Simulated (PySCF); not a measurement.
# UCISD/6-31G(d) (spherical functions) run of H2O+ (SMILES [OH2+])

What is the vertical ionisation energy of H2O+ at UCISD/6-31G* (spherical functions)? The job is set up through a Python script.

Program for the calculation: PySCF 2.14.0.

4 further runs of the same task are left out: 4 set aside as unsound or not needed.

### 1 The system as given

H2O+ has 3 atoms, charge +1, and is taken as a doublet. As SMILES, `[OH2+]`. The shape is that of a GFN2-xTB optimisation.

Bond lengths: O1–H2 1.005 Å, O1–H3 1.005 Å. Angles: H2–O1–H3 120.7°.

### 2 A single-point energy at UCISD/6-31G(d) (spherical functions)

The input, geometry.xyz:

```xyz
3

O     -0.257730     0.170410    -0.119700
H      0.490020     0.658280     0.340630
H     -0.232290    -0.828700    -0.220940
```

The input, calc.py:

```python
from pyscf import gto, ci

system = gto.Mole()
system.atom = 'geometry.xyz'
system.spin = 1
system.verbose = 4
system.charge = 1
system.max_memory = 1860
system.basis = '6-31g*'
system.build()

mf = system.UHF()
mf.conv_tol = 1e-10
mf.kernel()
if not mf.converged:
    mf = mf.newton().run(mf.mo_coeff, mf.mo_occ)

cisd = ci.CISD(mf, frozen=1)
cisd.kernel()
etot = cisd.e_tot
print('E = %.10f Eh' % etot)
```

Launch:

```console
$ OMP_NUM_THREADS=1 python calc.py
```

Log:

```text
PySCF version 2.14.0

[INPUT] num. atoms = 3
[INPUT] num. electrons = 9
[INPUT] charge = 1
[INPUT] spin (= nelec alpha-beta = 2S) = 1
[INPUT] symmetry False subgroup None
[INPUT] Mole.unit = angstrom
[INPUT] Symbol           X                Y                Z      unit          X                Y                Z       unit  Magmom
[INPUT]  1 O     -0.257730000000   0.170410000000  -0.119700000000 AA   -0.487039114084   0.322028228887  -0.226200217110 Bohr   0.0
[INPUT]  2 H      0.490020000000   0.658280000000   0.340630000000 AA    0.926003595559   1.243968913279   0.643697409811 Bohr   0.0
[INPUT]  3 H     -0.232290000000  -0.828700000000  -0.220940000000 AA   -0.438964481475  -1.566016039427  -0.417516089961 Bohr   0.0

nuclear repulsion = 8.73173348138307
number of shells = 10
number of NR pGTOs = 35
number of NR cGTOs = 18
basis = 6-31g*
ecp = {}

[... 61 lines left out ...]
converged SCF energy = -75.6114336010259  <S^2> = 0.75761815  2S+1 = 2.0076037
[... 1 line left out ...]
******** <class 'pyscf.ci.ucisd.UCISD'> ********
CISD nocc = (np.int64(4), np.int64(3)), nmo = (17, 17)
frozen orbitals 1
max_cycle = 50
direct = 0
conv_tol = 1e-09
max_cycle = 50
max_space = 12
lindep = 0
nroots = 1
Init t2, MP2 energy = -0.137776376887479
UCISD converged
E(UCISD) = -75.76146076976997  E_corr = -0.1500271687440507
E = -75.7614607698 Eh
```

Wall time 0.92 s (1 thread of Intel Xeon Platinum 8259CL at 2.50GHz (Skylake/Cascade Lake), shared host); peak memory 0.12 GiB.

### 3 Singlet [H2O]2+

The input, job.py:

```python
from pyscf import gto, scf, ci

system = gto.Mole()
system.atom = '''
O     -0.487039     0.322028    -0.226200
H      0.926004     1.243969     0.643697
H     -0.438964    -1.566016    -0.417516
'''
system.max_memory = 1860
system.charge = 2
system.spin = 0
system.unit = 'bohr'
system.basis = '6-31g*'
system.verbose = 3
system.build()

hf = scf.RHF(system)
hf.conv_tol = 1e-10
hf.kernel()
if not hf.converged:
    hf = hf.newton().run(hf.mo_coeff, hf.mo_occ)

cisd = ci.CISD(hf, frozen=1)
cisd.kernel()
e_final = cisd.e_tot
print(f'total energy: {e_final:.8f} hartree')
```

Launch:

```console
$ OMP_NUM_THREADS=1 python job.py
```

Log:

```text
converged SCF energy = -74.5963109040426
E(RCISD) = -74.72949935671004  E_corr = -0.1331884526673992
total energy: -74.72949936 hartree
```

It took 0.74 s on 1 thread of Intel Xeon Platinum 8259CL at 2.50GHz (Skylake/Cascade Lake), shared host; peak memory 0.1 GiB.

### 4 Results

At UCISD/6-31G* (spherical functions), 1 core orbital frozen:

| quantity | value |
| --- | --- |
| doublet H2O+: total energy | -75.76146 Eh |
| doublet H2O+: HOMO energy (Hartree–Fock orbitals) (highest over α and β) | -27.28 eV |
| doublet H2O+: LUMO energy (Hartree–Fock orbitals) (lowest over α and β) | -8.17 eV |
| doublet H2O+: correlation energy (1 core orbital frozen) | -150.0 mEh |
| doublet H2O+: ⟨S²⟩ of the reference determinant | 0.758 |
| singlet [H2O]2+: total energy | -74.72950 Eh |
| singlet [H2O]2+: HOMO energy (Hartree–Fock orbitals) | -43.52 eV |
| singlet [H2O]2+: LUMO energy (Hartree–Fock orbitals) | -25.26 eV |
| singlet [H2O]2+: HOMO–LUMO gap (Hartree–Fock orbitals) | 18.26 eV |
| singlet [H2O]2+: correlation energy (1 core orbital frozen) | -133.2 mEh |
| vertical ionisation energy (to the singlet dication) | 28.081 eV |

The vertical ionisation energy comes to 28.08 eV (2709 kJ/mol). Only the singlet of the ionised species was computed; a triplet could lie lower. Mulliken charges (doublet H2O+) of the mean-field density run from -0.26 on O1 to +0.63 on H2; they depend strongly on the basis.
